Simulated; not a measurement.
Nudged elastic band run: CH₇OSi

Input:

```yaml
crystal:
  periodic: [false, false, false]
  atoms:
    - { symbol: H, position_ang: [-0.198429, 0.561229, -1.433485] }
    - { symbol: C, position_ang: [0.214026, -0.462414, -1.177185] }
    - { symbol: O, position_ang: [-0.280265, -0.932866, 0.062235] }
    - { symbol: Si, position_ang: [-0.079262, -0.101759, 1.514892] }
    - { symbol: H, position_ang: [-0.796498, 2.075118, -1.640374] }
    - { symbol: H, position_ang: [-0.103234, -1.157806, -1.980974] }
    - { symbol: H, position_ang: [1.326143, -0.379523, -1.192188] }
    - { symbol: H, position_ang: [-0.697311, 1.268342, 1.434419] }
    - { symbol: H, position_ang: [1.379205, 0.052891, 1.855426] }
    - { symbol: H, position_ang: [-0.764477, -0.923112, 2.557232] }
magnetization:
  spin_polarized: true
  initial_magnetization: 1
basis:
  gaussian: { orbitals: def2-SVP }
hamiltonian:
  xc: blyp
  dispersion: d4
neb:
  order_check: false
  images: 5
  f_tol: 0.05
  max_iterations: 60
  final_atoms:
    - { symbol: H, position_ang: [-0.59408408, 1.57149626, -2.16610806] }
    - { symbol: C, position_ang: [0.27184654, -0.71350338, -0.9443598] }
    - { symbol: O, position_ang: [-0.29427873, -1.06998679, 0.24589658] }
    - { symbol: Si, position_ang: [-0.01365827, -0.27957919, 1.72717218] }
    - { symbol: H, position_ang: [-0.75716925, 2.21386049, -2.5580833] }
    - { symbol: H, position_ang: [-0.04297738, -1.31766835, -1.80750009] }
    - { symbol: H, position_ang: [1.2475626, -0.1959547, -0.94300849] }
    - { symbol: H, position_ang: [-0.59182555, 1.10437362, 1.70125776] }
    - { symbol: H, position_ang: [1.46386085, -0.19542658, 1.98481726] }
    - { symbol: H, position_ang: [-0.68937871, -1.11751137, 2.75991397] }
  initial_path:
    images:
      - { positions_ang: [[-0.198429, 0.561229, -1.433485], [0.214026, -0.462414, -1.177185], [-0.280265, -0.932866, 0.062235], [-0.079262, -0.101759, 1.514892], [-0.796498, 2.075118, -1.640374], [-0.103234, -1.157806, -1.980974], [1.326143, -0.379523, -1.192188], [-0.697311, 1.268342, 1.434419], [1.379205, 0.052891, 1.855426], [-0.764477, -0.923112, 2.557232]] }
      - { positions_ang: [[-0.19946124, 0.64222619, -1.44062265], [0.20908127, -0.4760064, -1.17023659], [-0.27122489, -0.88898738, 0.07200732], [-0.08226317, -0.08196997, 1.5175992], [-0.69506383, 1.96131542, -1.61395612], [-0.15963821, -1.14906498, -1.95652638], [1.31181311, -0.40472268, -1.20640057], [-0.74783963, 1.2483183, 1.46202592], [1.35863699, 0.12270152, 1.83743945], [-0.72414239, -0.97371001, 2.49866844]] }
      - { positions_ang: [[-0.20049349, 0.72322338, -1.44776031], [0.20413654, -0.48959879, -1.16328818], [-0.26218478, -0.84510877, 0.08177963], [-0.08526435, -0.06218094, 1.52030639], [-0.59362967, 1.84751283, -1.58753825], [-0.21604243, -1.14032395, -1.93207875], [1.29748322, -0.42992237, -1.22061314], [-0.79836827, 1.2282946, 1.48963283], [1.33806899, 0.19251203, 1.81945289], [-0.68380778, -1.02430803, 2.44010488]] }
      - { positions_ang: [[-0.20152573, 0.80422057, -1.45489796], [0.19919181, -0.50319119, -1.15633977], [-0.25314467, -0.80123015, 0.09155195], [-0.08826552, -0.04239191, 1.52301359], [-0.4921955, 1.73371025, -1.56112037], [-0.27244664, -1.13158293, -1.90763113], [1.28315333, -0.45512205, -1.23482571], [-0.8488969, 1.2082709, 1.51723975], [1.31750098, 0.26232255, 1.80146634], [-0.64347316, -1.07490604, 2.38154132]] }
      - { positions_ang: [[-0.33237851, 1.05997913, -1.69196799], [0.22341005, -0.57329525, -1.08567978], [-0.26685602, -0.8908157, 0.14300016], [-0.06339644, -0.12145433, 1.59106645], [-0.58052008, 1.89376033, -1.89344135], [-0.19595689, -1.1936114, -1.87425411], [1.27128975, -0.36873293, -1.1375533], [-0.76320645, 1.17363847, 1.57857909], [1.36628761, 0.10973951, 1.86258331], [-0.65877501, -1.08910782, 2.50766553]] }
      - { positions_ang: [[-0.4632313, 1.31573769, -1.92903803], [0.2476283, -0.64339932, -1.01501979], [-0.28056738, -0.98040124, 0.19444837], [-0.03852735, -0.20051676, 1.65911932], [-0.66884467, 2.05381041, -2.22576233], [-0.11946714, -1.25563988, -1.8408771], [1.25942617, -0.28234382, -1.0402809], [-0.677516, 1.13900604, 1.63991842], [1.41507423, -0.04284354, 1.92370028], [-0.67407686, -1.1033096, 2.63378975]] }
      - { positions_ang: [[-0.59408408, 1.57149626, -2.16610806], [0.27184654, -0.71350338, -0.9443598], [-0.29427873, -1.06998679, 0.24589658], [-0.01365827, -0.27957919, 1.72717218], [-0.75716925, 2.21386049, -2.5580833], [-0.04297738, -1.31766835, -1.80750009], [1.2475626, -0.1959547, -0.94300849], [-0.59182555, 1.10437362, 1.70125776], [1.46386085, -0.19542658, 1.98481726], [-0.68937871, -1.11751137, 2.75991397]] }
```

Run as:

```bash
$ dft run input.yaml --threads 2 --pin off --max-ram 3072MiB --backend cpu --events-out ev --progress --plain --runs-dir out
```

Output, in part (warnings, iteration lines, the closing report on the highest movable image, with atoms numbered from 0):

```
NEB end point (image 0): max|allowed force component| = 1.811e-2 eV/Å (the criterion of neb.relax_end_points is 1.000e-2)
NEB end point (image 6): max|allowed force component| = 1.906e-2 eV/Å (the criterion of neb.relax_end_points is 1.000e-2)
NEB iter   1: max|band force component| = 1.504e0 eV/Å  barrier→ = 0.2101 eV  barrier← = 0.5527 eV  Δτ_max = 0.1979 Å  (199 SCF iters)
NEB iter   2: max|band force component| = 1.446e0 eV/Å  barrier→ = 0.1290 eV  barrier← = 0.4716 eV  Δτ_max = 0.1988 Å  (154 SCF iters)
NEB iter   3: max|band force component| = 1.138e0 eV/Å  barrier→ = 0.1157 eV  barrier← = 0.4583 eV  Δτ_max = 0.2000 Å  (159 SCF iters)
NEB iter   4: max|band force component| = 2.276e0 eV/Å  barrier→ = 0.1960 eV  barrier← = 0.5386 eV  Δτ_max = 0.0981 Å  (158 SCF iters)
NEB iter   5: max|band force component| = 8.613e-1 eV/Å  barrier→ = 0.0146 eV  barrier← = 0.3572 eV  Δτ_max = 0.0678 Å  (152 SCF iters)
NEB iter   6: max|band force component| = 5.600e-1 eV/Å  barrier→ = 0.0052 eV  barrier← = 0.3478 eV  Δτ_max = 0.1622 Å  (151 SCF iters)
NEB iter   7: max|band force component| = 1.628e-1 eV/Å  barrier→ = 0.0032 eV  barrier← = 0.3458 eV  CI = image 1  Δτ_max = 0.0396 Å  (154 SCF iters)
NEB iter   8: max|band force component| = 8.363e-2 eV/Å  barrier→ = 0.0039 eV  barrier← = 0.3465 eV  CI = image 1  Δτ_max = 0.0652 Å  (147 SCF iters)
NEB iter   9: max|band force component| = 6.296e-2 eV/Å  barrier→ = 0.0069 eV  barrier← = 0.3495 eV  CI = image 1  Δτ_max = 0.0774 Å  (148 SCF iters)
NEB iter  10: max|band force component| = 1.204e-1 eV/Å  barrier→ = 0.0136 eV  barrier← = 0.3562 eV  CI = image 1  Δτ_max = 0.0387 Å  (147 SCF iters)
NEB iter  11: max|band force component| = 2.366e-1 eV/Å  barrier→ = 0.0173 eV  barrier← = 0.3599 eV  CI = image 1  Δτ_max = 0.0193 Å  (147 SCF iters)
NEB iter  12: max|band force component| = 1.249e-1 eV/Å  barrier→ = 0.0188 eV  barrier← = 0.3614 eV  CI = image 1  Δτ_max = 0.0388 Å  (144 SCF iters)
NEB iter  13: max|band force component| = 2.204e-1 eV/Å  barrier→ = 0.0238 eV  barrier← = 0.3664 eV  CI = image 1  Δτ_max = 0.0193 Å  (142 SCF iters)
NEB iter  14: max|band force component| = 1.368e-1 eV/Å  barrier→ = 0.0254 eV  barrier← = 0.3680 eV  CI = image 1  Δτ_max = 0.0388 Å  (131 SCF iters)
NEB iter  15: max|band force component| = 1.055e-1 eV/Å  barrier→ = 0.0288 eV  barrier← = 0.3714 eV  CI = image 1  Δτ_max = 0.0172 Å  (142 SCF iters)
NEB iter  16: max|band force component| = 7.856e-2 eV/Å  barrier→ = 0.0279 eV  barrier← = 0.3705 eV  CI = image 1  Δτ_max = 0.0143 Å  (129 SCF iters)
NEB iter  17: max|band force component| = 7.909e-2 eV/Å  barrier→ = 0.0275 eV  barrier← = 0.3702 eV  CI = image 1  Δτ_max = 0.0072 Å  (130 SCF iters)
NEB iter  18: max|band force component| = 5.782e-2 eV/Å  barrier→ = 0.0274 eV  barrier← = 0.3700 eV  CI = image 1  Δτ_max = 0.0143 Å  (123 SCF iters)
NEB iter  19: max|band force component| = 3.765e-2 eV/Å  barrier→ = 0.0269 eV  barrier← = 0.3695 eV  CI = image 1  Δτ_max = 0.0286 Å  (125 SCF iters)
NEB iter  20: max|band force component| = 3.534e-2 eV/Å  barrier→ = 0.0261 eV  barrier← = 0.3687 eV  CI = image 1  Δτ_max = 0.0574 Å  (32 SCF iters)
NEB iter  21: max|band force component| = 1.157e-1 eV/Å  barrier→ = 0.0251 eV  barrier← = 0.3677 eV  CI = image 1  Δτ_max = 0.0572 Å  (31 SCF iters)
NEB iter  22: max|band force component| = 8.295e-2 eV/Å  barrier→ = 0.0250 eV  barrier← = 0.3676 eV  CI = image 1  Δτ_max = 0.0672 Å  (147 SCF iters)
NEB iter  23: max|band force component| = 4.414e-2 eV/Å  barrier→ = 0.0250 eV  barrier← = 0.3676 eV  CI = image 1  Δτ_max = 0.0000 Å  (286 SCF iters)
Total energy: -11067.30793223 eV, -406.7160648186 hartree
Atom 0 at    -0.278075     0.731983    -1.510444 Å, force     0.004367    -0.004397     0.003975 eV/Å
Atom 1 at     0.202158    -0.417637    -1.156293 Å, force    -0.012846     0.015430     0.002010 eV/Å
Atom 2 at    -0.361975    -0.837705     0.042940 Å, force     0.003019     0.000419    -0.017777 eV/Å
Atom 3 at    -0.083519    -0.102087     1.544809 Å, force     0.001306     0.003195     0.011934 eV/Å
Atom 4 at    -0.671250     1.675915    -1.757798 Å, force     0.005353    -0.013235     0.002230 eV/Å
Atom 5 at    -0.082237    -1.094263    -1.986081 Å, force     0.000271    -0.001096     0.000235 eV/Å
Atom 6 at     1.301153    -0.239167    -1.117456 Å, force    -0.000937    -0.000264    -0.001527 eV/Å
Atom 7 at    -0.659936     1.283122     1.576825 Å, force     0.000259    -0.000892    -0.000282 eV/Å
Atom 8 at     1.393833    -0.025788     1.814193 Å, force    -0.000306     0.001443    -0.000886 eV/Å
Atom 9 at    -0.760253    -0.974273     2.549303 Å, force    -0.000486    -0.000603     0.000090 eV/Å
Dipole moment:     0.192624    -0.083820     0.097713 e Å
```

The run converged. The band force fell under the threshold earlier too, but the program's further tests of the path sent the band on. A vibrational analysis at the climbing image gives one clearly imaginary mode, 976i cm⁻¹: a first-order saddle point.

Final band (atoms are numbered from 1 in the order of the input):

| image | path coordinate (Å) | energy (kcal/mol) | H1–C2 (Å) | H1–H5 (Å) |
| --- | --- | --- | --- | --- |
| 0 | 0.00 | 0.0 | 1.13 | 1.64 |
| 1 | 0.56 | 0.6 | 1.30 | 1.05 |
| 2 | 0.99 | -4.5 | 1.85 | 0.80 |
| 3 | 1.42 | -7.1 | 2.26 | 0.77 |
| 4 | 1.86 | -7.8 | 2.58 | 0.77 |
| 5 | 2.29 | -7.9 | 2.71 | 0.77 |
| 6 | 2.72 | -7.9 | 2.73 | 0.77 |

The run took 2.2 min on 2 threads of Intel(R) Xeon(R) Platinum 8488C (Sapphire Rapids), with other jobs on the host, peak memory 0.16 GiB.
